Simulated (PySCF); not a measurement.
# C3H8S: the cost of one run

Programs: PySCF 2.14.0, with density-fitted response routines of our own. Each step states its level of theory. These are calculated values for one molecule in the gas phase, unless marked as measured. Atoms are numbered from 0 throughout.

### Step 1. The molecule as given

12 atoms, charge 0, multiplicity 1; geometry from: MMFF94s. The atoms were then displaced at random by about 0.03 Å, so the start is not that level's minimum.

Bonds of the start (Å): C0–C1 1.49, C1–C2 1.57, C1–S3 1.89, C0–H4 1.19, C0–H5 1.08, C0–H6 1.09, C1–H7 1.09, C2–H8 1.02, C2–H9 1.12, C2–H10 1.07, S3–H11 1.32.

### Step 2. Optimising the geometry at PBE0-D3(BJ)/def2-SVP

Job settings and geometry (Å):

```
{"job": {"xc": "PBE0", "basis": "def2-SVP", "d3": "d3bj", "grid": 1, "shake": 0.03, "kind": "geom"}, "charge": 0, "multiplicity": 1}
C      0.663740     1.056310    -0.310340
C      0.128360    -0.032220     0.557970
C     -1.233870    -0.613920     0.051130
S      1.525210    -1.311480     0.583770
H     -0.155470     1.912180    -0.357080
H      0.736870     0.830210    -1.368850
H      1.569520     1.561550     0.040250
H      0.065970     0.361780     1.574510
H     -1.101540    -0.975440    -0.888160
H     -1.518650    -1.429530     0.756870
H     -1.983370     0.150250     0.108670
H      1.418720    -1.592440    -0.697750
```

On the command line:

```sh
> OMP_NUM_THREADS=1 python probes_run.py task.json out
```

One launch serves the whole session: the jobs run in the order shown.

**Question.** How long does this first job take on 1 thread of Arm Neoverse V1, shared host, and how much memory does it need?

About 27 s, with a peak of 0.4 GiB.
